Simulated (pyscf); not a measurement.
H₃C–CH₂–N(CH₂–CH₃)–SiH₂–OH + H₂ → H₃C–CH₂–N(SiH₃)–CH₂–CH₃ + H₂O (four-centre exchange; singlet surface; O–Si, H–H broken, H–Si, H–O formed). Structures and frequencies: ωB97X-D3(BJ)/def2-SVP in PySCF. Energies in kcal/mol from the separated reactants.

| level | barrier | reaction energy |
|---|---|---|
| ωB97X-D3(BJ)/def2-TZVP | ? | +22.8 |
| r²SCAN/def2-TZVP | 51.1 | +24.1 |
| PBE0-D3(BJ)/def2-TZVP | 49.4 | +21.5 |
| M06-2X/def2-TZVP | ? | ? |
| ωB97M-D3(BJ)/def2-TZVP | 52.7 | +22.8 |
| HF/def2-TZVP | 71.9 | +20.9 |

Q: Some entries are withheld; supply them.

A: 
- ωB97X-D3(BJ)/def2-TZVP, barrier: 53.9
- M06-2X/def2-TZVP, barrier: 55.9
- M06-2X/def2-TZVP, reaction energy: +25.2

The functionals in the table span 6.5 kcal/mol in this barrier, from PBE0-D3(BJ) to M06-2X. One saddle was located; it need not be the lowest between these sides.
